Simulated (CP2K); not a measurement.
# C3H3NS (thiazole): B3LYP/6-31G(d) (spherical functions)

Aim: the energy change on altering one bond length of C3H3NS (thiazole) at B3LYP/6-31G* (spherical functions), from 2 runs. 

Program for the calculation: CP2K 2026.2.

1 further run of the same task is left out (set aside as unsound or not needed).

## Step 1: Starting point

The species is C3H3NS (8 atoms), meant as a singlet with charge 0. As SMILES, `c1cscn1`. The shape is that of a PBE0-D4/def2-TZVP optimisation.

Bond lengths: C1–C2 1.361 Å, C2–S3 1.704 Å, S3–C4 1.716 Å, C1–N5 1.363 Å, C4–N5 1.296 Å, C1–H6 1.082 Å, C2–H7 1.079 Å, C4–H8 1.082 Å. Some angles: C1–C2–S3 109.5°, C2–C1–N5 115.8°, C2–S3–C4 89.4°, S3–C4–N5 115.0°, C1–N5–C4 110.4°, C1–C2–H7 128.7°, S3–C2–H7 121.8°, C2–C1–H6 124.8°, N5–C1–H6 119.4°, S3–C4–H8 121.0°.

## Step 2: A single-point energy at B3LYP/6-31G(d) (spherical functions)

The input, job.inp:

```
&GLOBAL
  PROJECT job
  RUN_TYPE ENERGY
  PRINT_LEVEL MEDIUM
&END GLOBAL
&FORCE_EVAL
  METHOD Quickstep
  &DFT
    BASIS_SET_FILE_NAME ./6_31gs.basis
    POTENTIAL_FILE_NAME POTENTIAL
    # Quickstep
    &QS
      METHOD GAPW
      EPS_DEFAULT 1.0E-10
    &END QS
    &MGRID
      CUTOFF 280
      REL_CUTOFF 50
      NGRIDS 4
    &END MGRID
    # cluster boundary conditions
    &POISSON
      PERIODIC NONE
      POISSON_SOLVER MULTIPOLE
    &END POISSON
    &SCF
      SCF_GUESS ATOMIC
      EPS_SCF 1.0E-07
      MAX_SCF 80
      ADDED_MOS 5
      &DIAGONALIZATION
        ALGORITHM STANDARD
      &END DIAGONALIZATION
      &MIXING
        METHOD DIRECT_P_MIXING
        ALPHA 0.4
      &END MIXING
    &END SCF
    # exchange and correlation
    &XC
      &XC_FUNCTIONAL
        &HYB_GGA_XC_B3LYP
        &END HYB_GGA_XC_B3LYP
      &END XC_FUNCTIONAL
      # exact exchange
      &HF
        FRACTION 0.2
        &SCREENING
          EPS_SCHWARZ 1.0E-10
        &END SCREENING
        &MEMORY
          MAX_MEMORY 1050
        &END MEMORY
      &END HF
    &END XC
    # extra output
    &PRINT
      &MOMENTS
        PERIODIC F
        REFERENCE COM
        MAX_MOMENT 1
      &END MOMENTS
      &MO ON
        ENERGIES T
        OCCUPATION_NUMBERS T
        NDIGITS 6
        &EACH
          QS_SCF 0
        &END EACH
        ADD_LAST NUMERIC
      &END MO
      &LOWDIN ON
      &END LOWDIN
      &HIRSHFELD OFF
      &END HIRSHFELD
    &END PRINT
  &END DFT
  # structure
  &SUBSYS
    # vacuum box
    &CELL
      ABC 10.1 10.6 9.1
      PERIODIC NONE
    &END CELL
    &COORD
      SCALED T
      C    0.43616832   0.58525472   0.55932967
      C    0.56610891   0.55561321   0.53978022
      S    0.57812871   0.41765094   0.44450549
      C    0.40859406   0.40959434   0.43771429
      N    0.34737624   0.50218868   0.50127473
      H    0.40054455   0.66814151   0.61635165
      H    0.65262376   0.60666038   0.57570330
      H    0.35914851   0.33185849   0.38364835
    &END COORD
    &KIND C
      BASIS_SET 6-31Gs
      POTENTIAL ALL
      LEBEDEV_GRID 194
      RADIAL_GRID 100
    &END KIND
    &KIND S
      BASIS_SET 6-31Gs
      POTENTIAL ALL
      LEBEDEV_GRID 194
      RADIAL_GRID 100
    &END KIND
    &KIND N
      BASIS_SET 6-31Gs
      POTENTIAL ALL
      LEBEDEV_GRID 194
      RADIAL_GRID 100
    &END KIND
    &KIND H
      BASIS_SET 6-31Gs
      POTENTIAL ALL
      LEBEDEV_GRID 194
      RADIAL_GRID 100
    &END KIND
  &END SUBSYS
&END FORCE_EVAL
```

Command:

```bash
$ OMP_NUM_THREADS=1 cp2k.psmp -i job.inp > job.out 2>&1
```

The program printed:

```text
CP2K| version string:                                       CP2K version 2026.2
[...]
 GLOBAL| Method name                                                        CP2K
[...]
 GLOBAL| Run type                                                         ENERGY
[...]
 DFT| Spin restricted Kohn-Sham (RKS) calculation                            RKS
 DFT| Multiplicity                                                             1
[...]
 DFT| Charge                                                                   0
[...]
 FUNCTIONAL| HYB_GGA_XC_B3LYP:
[...]
 QS| Method:                                                                GAPW
[...]
 QS| Density cutoff [a.u.]:                                                140.0
[...]
 QS| Relative density cutoff [a.u.]:                                        25.0
[...]
                             - Atoms:                                          8
[...]
                             - Spherical basis functions:                     80
[...]
 Number of electrons:                                                         44
[...]
     1 P_Mix/Diag. 0.40E+00    5.5     0.52904051      -570.3289904910 -5.70E+02
[...]
    18 DIIS/Diag.  0.93E-07    1.5     0.00000007      -569.0388357571  2.27E-13
  *** SCF run converged in    18 steps ***
[...]
  Overlap energy of the core charge distribution:               0.00000743802373
  Self energy of the core charge distribution:               -311.31273060578644
  Core Hamiltonian energy:                                   -255.99891429577579
  Hartree energy:                                              90.16006627251940
  Exchange-correlation energy:                                 -9.92432171861241
  Hartree-Fock Exchange energy:                                -9.65644466138188
[...]
                     Mulliken Population Analysis
 #  Atom  Element  Kind  Atomic population                           Net charge
       1     C        1          5.972314                              0.027686
       2     C        1          6.347524                             -0.347524
       3     S        2         15.745650                              0.254350
       4     C        1          6.154914                             -0.154914
       5     N        3          7.299321                             -0.299321
       6     H        4          0.846620                              0.153380
       7     H        4          0.816726                              0.183274
       8     H        4          0.816932                              0.183068
 # Total charge                             44.000000                 -0.000000
[...]
  Dipole moment [Debye]
    X=  0.1473108E+01 Y=  0.2133627E-01 Z=  0.2090676E-01  Total=      1.4734110
 ENERGY| Total FORCE_EVAL ( QS ) energy [hartree]           -569.038835757099946
[...]
```

Run time: 32 s. Hardware: 1 thread of Arm Neoverse V1, shared host; peak memory 0.59 GiB.

## Step 3: The distorted shape

The input, job.inp:

```
&GLOBAL
  PROJECT job
  RUN_TYPE ENERGY
  PRINT_LEVEL MEDIUM
&END

&FORCE_EVAL
  METHOD Quickstep
  &DFT
    BASIS_SET_FILE_NAME ./6_31gs.basis
    POTENTIAL_FILE_NAME POTENTIAL
    &QS
      METHOD GAPW
      EPS_DEFAULT 1.0E-10
    &END
    # real-space grids
    &MGRID
      CUTOFF 280
      REL_CUTOFF 50
      NGRIDS 4
    &END
    &POISSON
      PERIODIC NONE
      POISSON_SOLVER MULTIPOLE
    &END
    # SCF settings
    &SCF
      SCF_GUESS ATOMIC
      EPS_SCF 1.0E-07
      MAX_SCF 150
      ADDED_MOS 3
      &DIAGONALIZATION
        ALGORITHM STANDARD
      &END
      &MIXING
        METHOD DIRECT_P_MIXING
        ALPHA 0.4
      &END
    &END
    # exchange and correlation
    &XC
      &XC_FUNCTIONAL
        &HYB_GGA_XC_B3LYP
        &END
      &END
      # exact exchange
      &HF
        FRACTION 0.2
        &SCREENING
          EPS_SCHWARZ 1.0E-10
        &END
        &MEMORY
          MAX_MEMORY 1050
        &END
      &END
    &END
    &PRINT
      &MOMENTS
        PERIODIC F
        REFERENCE COM
        MAX_MOMENT 1
      &END
      &MO ON
        ENERGIES T
        OCCUPATION_NUMBERS T
        NDIGITS 6
        &EACH
          QS_SCF 0
        &END
        ADD_LAST NUMERIC
      &END
      &LOWDIN ON
      &END
      &HIRSHFELD OFF
      &END
    &END
  &END
  # atoms, cell and kinds
  &SUBSYS
    # box in angstrom
    &CELL
      ABC 10.1 11 9.4
      PERIODIC NONE
    &END
    &COORD
      C     -0.136016     0.355340     0.207174
      C      1.176384     0.041140     0.029274
      S      1.297784    -1.421260    -0.837726
      C     -0.414516    -1.506660    -0.899526
      N     -1.032816    -0.525160    -0.321126
      H     -0.675700     1.673200     0.985500
      H      2.050184     0.582240     0.356174
      H     -0.913916    -2.330660    -1.391526
    &END
    &TOPOLOGY
      &CENTER_COORDINATES
      &END
    &END
    &KIND C
      BASIS_SET 6-31Gs
      POTENTIAL ALL
      LEBEDEV_GRID 194
      RADIAL_GRID 100
    &END
    &KIND S
      BASIS_SET 6-31Gs
      POTENTIAL ALL
      LEBEDEV_GRID 194
      RADIAL_GRID 100
    &END
    &KIND N
      BASIS_SET 6-31Gs
      POTENTIAL ALL
      LEBEDEV_GRID 194
      RADIAL_GRID 100
    &END
    &KIND H
      BASIS_SET 6-31Gs
      POTENTIAL ALL
      LEBEDEV_GRID 194
      RADIAL_GRID 100
    &END
  &END
&END
```

Command:

```bash
$ OMP_NUM_THREADS=1 cp2k.psmp -i job.inp -o job.out
```

The program printed, shortened:

```text
CP2K| version string:                                       CP2K version 2026.2
[...]
 GLOBAL| Method name                                                        CP2K
[...]
 GLOBAL| Run type                                                         ENERGY
[...]
 DFT| Spin restricted Kohn-Sham (RKS) calculation                            RKS
 DFT| Multiplicity                                                             1
[...]
 DFT| Charge                                                                   0
[...]
 FUNCTIONAL| HYB_GGA_XC_B3LYP:
[...]
 QS| Method:                                                                GAPW
[...]
 QS| Density cutoff [a.u.]:                                                140.0
[...]
 QS| Relative density cutoff [a.u.]:                                        25.0
[...]
                             - Atoms:                                          8
[...]
                             - Spherical basis functions:                     80
[...]
 Number of electrons:                                                         44
[...]
     1 P_Mix/Diag. 0.40E+00    5.5     0.46198593      -570.1566562651 -5.70E+02
[...]
    19 DIIS/Diag.  0.34E-07    1.5     0.00000003      -568.9602266446  2.27E-13
  *** SCF run converged in    19 steps ***
[...]
  Overlap energy of the core charge distribution:               0.00000635854242
  Self energy of the core charge distribution:               -311.31273060578644
  Core Hamiltonian energy:                                   -256.32256303742724
  Hartree energy:                                              90.45493757485542
  Exchange-correlation energy:                                 -9.81937115431932
  Hartree-Fock Exchange energy:                                -9.62407907414488
[...]
                     Mulliken Population Analysis
 #  Atom  Element  Kind  Atomic population                           Net charge
       1     C        1          5.898534                              0.101466
       2     C        1          6.360625                             -0.360625
       3     S        2         15.732093                              0.267907
       4     C        1          6.154296                             -0.154296
[...]
  Dipole moment [Debye]
    X=  0.1595162E+01 Y= -0.3878502E+00 Z= -0.2231683E+00  Total=      1.6567360
 ENERGY| Total FORCE_EVAL ( QS ) energy [hartree]           -568.960226644624754
[...]
```

Wall time 34 s (1 thread of Arm Neoverse V1, shared host); peak memory 0.63 GiB.

## Step 4: Outcome

Level: B3LYP/6-31G* (spherical functions).

```
                                                         quantity          value
                                        first shape: total energy  -569.03884 Eh
                                       first shape: dipole moment         1.47 D
                                         first shape: HOMO energy       -6.85 eV
                                         first shape: LUMO energy       -0.62 eV
                                       first shape: HOMO–LUMO gap        6.23 eV
                                    distorted shape: total energy  -568.96023 Eh
                                   distorted shape: dipole moment         1.66 D
                                     distorted shape: HOMO energy       -6.98 eV
                                     distorted shape: LUMO energy       -0.75 eV
                                   distorted shape: HOMO–LUMO gap        6.22 eV
energy change with the C1–H6 bond stretched from 1.082 to 1.623 Å       2.139 eV
```

In words: With the C1–H6 bond stretched from 1.082 to 1.623 Å the energy rises by 2.14 eV (206 kJ/mol). The first shape isn't relaxed at this level, so the change isn't measured from a minimum.
